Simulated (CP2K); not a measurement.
**SiH3S (SMILES [SiH2]S): AM1**

What is the vertical doublet–quartet gap of SiH3S at AM1? 

The calculation is run with CP2K 2026.2.

5 further runs of the same task are left out: 2 that didn't finish, 3 set aside as unsound or not needed.

**1. The system as given**

SiH3S has 5 atoms, charge 0, and is taken as a doublet. As SMILES, `[SiH2]S`. The shape is that of a PBE0-D4/def2-TZVP optimisation. This is one conformer, not always the lowest.

Bond lengths: Si1–S2 2.132 Å, Si1–H3 1.492 Å, Si1–H4 1.488 Å, S2–H5 1.344 Å. Angles: Si1–S2–H5 94.7°, S2–Si1–H3 111.4°, S2–Si1–H4 105.0°, H3–Si1–H4 110.5°.

**2. Energy and gradient at AM1**

calc.inp

```
&GLOBAL
   PROJECT_NAME calc
   RUN_TYPE ENERGY_FORCE
   PRINT_LEVEL MEDIUM
&END GLOBAL

&FORCE_EVAL
   METHOD QUICKSTEP
   &DFT
      MULTIPLICITY 2
      UKS T
      &QS
         METHOD AM1
         EPS_DEFAULT 1.0E-10
         &SE
            &COULOMB
               CUTOFF [angstrom] 50
               RC_RANGE [angstrom] 0
            &END COULOMB
            &EXCHANGE
               CUTOFF [angstrom] 50
               RC_RANGE [angstrom] 0
            &END EXCHANGE
         &END SE
      &END QS
      # isolated system
      &POISSON
         PERIODIC NONE
         POISSON_SOLVER ANALYTIC
      &END POISSON
      # self-consistent field
      &SCF
         SCF_GUESS ATOMIC
         EPS_SCF 1.0E-07
         MAX_SCF 150
         ADDED_MOS 2
         &DIAGONALIZATION
            ALGORITHM STANDARD
         &END DIAGONALIZATION
         &MIXING
            METHOD DIRECT_P_MIXING
            ALPHA 0.4
         &END MIXING
      &END SCF
      &PRINT
         &MOMENTS
            PERIODIC F
            REFERENCE COM
            MAX_MOMENT 1
         &END MOMENTS
         &MO ON
            ENERGIES T
            OCCUPATION_NUMBERS T
            NDIGITS 6
            &EACH
               QS_SCF 0
            &END EACH
            ADD_LAST NUMERIC
         &END MO
         &HIRSHFELD OFF
         &END HIRSHFELD
      &END PRINT
   &END DFT
   # structure
   &SUBSYS
      # vacuum box
      &CELL
         ABC 10.8 10.7 10
         PERIODIC NONE
      &END CELL
      &COORD
         Si    -0.096300    -0.694000    -0.309300
         S      0.273100     1.406000    -0.294500
         H     -0.094500    -1.256800     1.073000
         H     -1.440300    -0.843200    -0.929900
         H      1.407800     1.314300     0.419300
      &END COORD
      &TOPOLOGY
         &CENTER_COORDINATES
         &END CENTER_COORDINATES
      &END TOPOLOGY
   &END SUBSYS
   &PRINT
      &FORCES ON
      &END FORCES
   &END PRINT
&END FORCE_EVAL
```

Run with:

```
$ OMP_NUM_THREADS=1 cp2k.psmp calc.inp > calc.out
```

Standard output, shortened:

```text
CP2K| version string:                                       CP2K version 2026.2
[...]
 GLOBAL| Method name                                                        CP2K
[...]
 GLOBAL| Run type                                                   ENERGY_FORCE
[...]
                             - Atoms:                                          5
[...]
                             - Spherical basis functions:                     11
[...]
 Number of electrons:                                                          7
[...]
     1 P_Mix/Diag. 0.40E+00    0.0     0.38435576        -9.9043386088 -9.90E+00
[...]
    32 DIIS/Diag.  0.89E-07    0.0     0.00000009       -11.7005896066 -1.63E-13
  *** SCF run converged in    32 steps ***
  Core-core repulsion energy [eV]:                            340.19955317011301
  Core Hamiltonian energy [eV]:                              -489.86269916157374
  Two-electron integral energy [eV]:                         -337.45217828556309
  Electronic energy [eV]:                                    -658.58878830435526
  Total energy [eV]:                                         -318.38923513424226
  Atomic reference energy [eV]:                               319.28089631968993
  Heat of formation [kcal/mol]:                                20.56219704600290
[...]
 SE_DIPOLE| Moment [Debye]         -1.11254351       1.24396327      -0.70241624
 SE_DIPOLE| Derivative [a.u.]       0.00000000       0.00000000       0.00000000
 ENERGY| Total FORCE_EVAL ( QS ) energy [hartree]            -11.700589606637461
 FORCES| Atomic forces [hartree/bohr]
 FORCES|   Atom     x               y               z               |f|
 FORCES|      1 -2.08988123E-02 -2.49332952E-02  9.28548894E-03   3.38326746E-02
 FORCES|      2  1.31716449E-02  2.28434086E-02  1.22719404E-03   2.63973398E-02
 FORCES|      3  2.15310428E-03  4.43537663E-04 -1.13282937E-02   1.15396197E-02
 FORCES|      4  8.58711739E-03 -2.87946170E-03  2.11122782E-03   9.29984772E-03
 FORCES|      5 -3.01305423E-03  4.52581064E-03 -1.29561706E-03   5.58928272E-03
 FORCES| Sum    -1.24900090E-16  4.16333634E-17 -1.24900090E-16
 FORCES| Total atomic force                                       1.81475624E-16
[...]
```

Run time: 0.26 s. Hardware: 1 thread of Arm Neoverse V2, shared host.

**3. The quartet at the same level**

molecule.inp

```
&GLOBAL
   PROJECT molecule
   RUN_TYPE ENERGY_FORCE
   PRINT_LEVEL MEDIUM
&END GLOBAL

&FORCE_EVAL
   METHOD QUICKSTEP
   &DFT
      MULTIPLICITY 4
      UNRESTRICTED_KOHN_SHAM T
      &QS
         METHOD AM1
         EPS_DEFAULT 1.0E-10
         &SE
            &COULOMB
               CUTOFF [angstrom] 50
               RC_RANGE [angstrom] 0
            &END COULOMB
            &EXCHANGE
               CUTOFF [angstrom] 50
               RC_RANGE [angstrom] 0
            &END EXCHANGE
         &END SE
      &END QS
      # no periodic images
      &POISSON
         PERIODIC NONE
         POISSON_SOLVER ANALYTIC
      &END POISSON
      &SCF
         SCF_GUESS ATOMIC
         EPS_SCF 1.0E-07
         MAX_SCF 50
         &OT
            MINIMIZER DIIS
            PRECONDITIONER FULL_ALL
         &END OT
         &OUTER_SCF
            EPS_SCF 1.0E-07
            MAX_SCF 5
         &END OUTER_SCF
      &END SCF
      # extra output
      &PRINT
         &MOMENTS
            PERIODIC F
            REFERENCE COM
            MAX_MOMENT 1
         &END MOMENTS
         &MO_CUBES
            NLUMO 5
            NHOMO -1
            WRITE_CUBE F
         &END MO_CUBES
         &HIRSHFELD OFF
         &END HIRSHFELD
      &END PRINT
   &END DFT
   # structure
   &SUBSYS
      # box in angstrom
      &CELL
         ABC 10.8 10.7 10
         PERIODIC NONE
      &END CELL
      &COORD
         Si    -0.096300    -0.694000    -0.309300
         S      0.273100     1.406000    -0.294500
         H     -0.094500    -1.256800     1.073000
         H     -1.440300    -0.843200    -0.929900
         H      1.407800     1.314300     0.419300
      &END COORD
      &TOPOLOGY
         &CENTER_COORDINATES
         &END CENTER_COORDINATES
      &END TOPOLOGY
   &END SUBSYS
   &PRINT
      &FORCES ON
      &END FORCES
   &END PRINT
&END FORCE_EVAL
```

Run with:

```
$ OMP_NUM_THREADS=1 cp2k.psmp -i molecule.inp -o molecule.out
```

Standard output, shortened:

```text
CP2K| version string:                                       CP2K version 2026.2
[...]
 GLOBAL| Method name                                                        CP2K
[...]
 GLOBAL| Run type                                                   ENERGY_FORCE
[...]
                             - Atoms:                                          5
[...]
                             - Spherical basis functions:                     11
[...]
 Number of electrons:                                                          8
[...]
     1 OT DIIS     0.15E+00    0.0     0.11730485       -10.3590811417 -1.04E+01
[...]
     8 OT DIIS     0.15E+00    0.0     0.00000009       -11.6461626736 -8.11E-12
  *** SCF run converged in     8 steps ***
  Core-core repulsion energy [eV]:                            340.19955317011301
  Core Hamiltonian energy [eV]:                              -475.81032833544589
  Two-electron integral energy [eV]:                         -362.59485560470040
  Electronic energy [eV]:                                    -657.10775613779606
  Total energy [eV]:                                         -316.90820296768305
  Atomic reference energy [eV]:                               319.28089631968993
  Heat of formation [kcal/mol]:                                54.71561286949164
[...]
 SE_DIPOLE| Moment [Debye]         -1.55338168      -2.38262061      -0.46483899
 SE_DIPOLE| Derivative [a.u.]       0.00000000       0.00000000       0.00000000
 *** WARNING in qs_scf_post_se.F:140 :: Printing of MO cube files not ***
 *** implemented for Semi-Empirical method.                           ***
 ENERGY| Total FORCE_EVAL ( QS ) energy [hartree]            -11.646162673617621
 FORCES| Atomic forces [hartree/bohr]
 FORCES|   Atom     x               y               z               |f|
 FORCES|      1 -1.77971015E-02 -3.21401792E-02  2.13657919E-03   3.68007189E-02
 FORCES|      2  1.34917138E-02  2.45170483E-02  9.96350396E-03   2.97049391E-02
 FORCES|      3 -2.20993361E-04  4.64668407E-03 -7.17820349E-03   8.55377790E-03
 FORCES|      4  7.65707276E-03 -2.62817505E-03  1.19496021E-03   8.18327547E-03
 FORCES|      5 -3.13069167E-03  5.60462187E-03 -6.11683987E-03   8.86728519E-03
 FORCES| Sum    -1.14491749E-16  0.00000000E+00 -8.32667268E-17
 FORCES| Total atomic force                                       1.41568741E-16
[...]
```

It took 0.83 s on 1 thread of Arm Neoverse V2, shared host.

**4. What came out**

At AM1:

| quantity | value |
| --- | --- |
| doublet: total energy | -11.70059 Eh |
| doublet: dipole moment | 1.81 D |
| doublet: HOMO energy (highest over α and β) | -8.91 eV |
| doublet: LUMO energy (lowest over α and β) | -1.42 eV |
| doublet: heat of formation at this unrelaxed shape | 20.6 kcal/mol |
| doublet: largest force on an atom | 1.740 eV/Å |
| quartet: total energy | -11.64616 Eh |
| quartet: dipole moment | 2.88 D |
| quartet: heat of formation at this unrelaxed shape | 54.7 kcal/mol |
| quartet: largest force on an atom | 1.892 eV/Å |
| vertical energy of the quartet above the doublet | 1.481 eV |

What this shows: At this shape the quartet lies 1.48 eV (34 kcal/mol) above the doublet. The largest force (doublet) is 1.74 eV/Å: the shape isn't a stationary point for this species at this level.
